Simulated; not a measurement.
Basis-set series for `CC(C)C(N)=O`. Charge 0, multiplicity 1. The structure was optimised at the PBE0-D4/def2-TZVP level. It is one conformer, not always the lowest.

| functional | basis | functions | energy (Eh) | HOMO (eV) | LUMO (eV) |
| --- | --- | --- | --- | --- | --- |
| PBE0-D4 | def2-TZVPP | 312 | -287.63504 | -7.22 | 0.78 |
| PBE0-D4 | def2-QZVPP | 612 | -287.65101 | -7.26 | 0.36 |
| ωB97M-V | def2-TZVPP | 312 | -287.83591 | -9.66 | 2.16 |
| ωB97M-V | def2-QZVPP | 612 | -287.85135 | -9.70 | 1.50 |

Give the rows for def2-SVP. (An estimate is asked.)

Computed: 
| functional | basis | functions | energy (Eh) | HOMO (eV) | LUMO (eV) |
| --- | --- | --- | --- | --- | --- |
| PBE0-D4 | def2-SVP | 129 | -287.31196 | -7.00 | 1.18 |
| ωB97M-V | def2-SVP | 129 | -287.49766 | -9.42 | 3.08 |

Positive LUMOs are unbound and depend on the basis.

Wall time of a run on this molecule: PBE0-D4/def2-TZVP vibrational analysis, 82 s. It ran on one NVIDIA H100 GPU, with 2 threads of AMD EPYC 7R13. Shared host and GPU; development build.
